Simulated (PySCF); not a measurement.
C3H4F2.
Numbering: `[CH3:1]/[C:2]([F:3])=[CH:4]\[F:5]` (hydrogens: H6, H7, H8 on C1; H9 on C4)

Computed by this run: PBE0-D3(BJ)/def2-SVP geometry optimisation, gas phase in PySCF 2.14.0; density fitting, grid level 1; the optimiser is geomeTRIC in internal coordinates, started from a GFN2-xTB structure with every atom displaced at random (about 0.01 Å).

Step 2: E = -8593.5967 eV
```
atom  x, y, z in Å  |  force x, y, z in eV/Å
C1     -1.1250   -0.0301   -0.1063    0.009   0.045  -0.078
C2      0.2636    0.4567    0.0631    0.236   0.429   0.046
F3      0.4041    1.7821    0.1873   -0.158   0.071   0.089
C4      1.3714   -0.2821    0.1044   -0.544  -0.037  -0.172
F5      1.2205   -1.5936   -0.0644    0.527  -0.433   0.094
H6     -1.7115    0.1262    0.8134   -0.001   0.019   0.002
H7     -1.1279   -1.0997   -0.3527    0.013   0.039   0.042
H8     -1.6227    0.5241   -0.9177    0.001   0.003   0.009
H9      2.3881    0.0990    0.2399   -0.082  -0.136  -0.032
```

Step 3: E = -8593.6257 eV
```
atom  x, y, z in Å  |  force x, y, z in eV/Å
C1     -1.1335   -0.0216   -0.1067    0.014   0.027  -0.074
C2      0.2601    0.4496    0.0617    0.080   0.023  -0.012
F3      0.3992    1.7754    0.1878   -0.017  -0.019   0.088
C4      1.3647   -0.2974    0.1008   -0.169   0.015  -0.119
F5      1.2924   -1.6200   -0.0583    0.066  -0.008   0.082
H6     -1.7169    0.1396    0.8138   -0.005   0.019   0.008
H7     -1.1479   -1.0901   -0.3535    0.007  -0.014   0.027
H8     -1.6266    0.5395   -0.9165    0.009  -0.011   0.010
H9      2.3692    0.1077    0.2378    0.015  -0.032  -0.011
```

Q: Estimate the geometry and energy of step 4. (The exact step hangs on the optimiser's Hessian estimate; all steps are aligned on step 3, rigid shifts and turns removed.)

A: E = -8593.6270 eV, largest force 0.079 eV/Å
```
atom  x, y, z in Å  |  force x, y, z in eV/Å
C1     -1.1333   -0.0204   -0.1124   -0.005   0.006   0.003
C2      0.2594    0.4513    0.0560    0.002   0.010   0.055
F3      0.3995    1.7733    0.2130   -0.017   0.001  -0.046
C4      1.3615   -0.2967    0.0866    0.037  -0.006   0.056
F5      1.2939   -1.6235   -0.0231    0.011  -0.019  -0.076
H6     -1.7138    0.1369    0.8112   -0.008   0.014  -0.009
H7     -1.1452   -1.0890   -0.3616    0.000   0.009   0.025
H8     -1.6296    0.5424   -0.9180   -0.001   0.000  -0.011
H9      2.3681    0.1083    0.2153   -0.021  -0.014   0.002
```

The energy changes by -0.0013 eV. The first-order estimate −F·Δx gives -0.0079 eV and the mean of the old and new forces, exact on a quadratic surface, -0.0013 eV. The step makes an angle of 58° with the force vector and moves no atom by more than 0.035 Å.

What follows is the cost of the whole optimisation. Time: 24 s of wall time; peak memory 0.38 GiB. Hardware: an Arm Neoverse V1 with one thread, shared host with 32 logical CPUs at a one-minute load of 24.
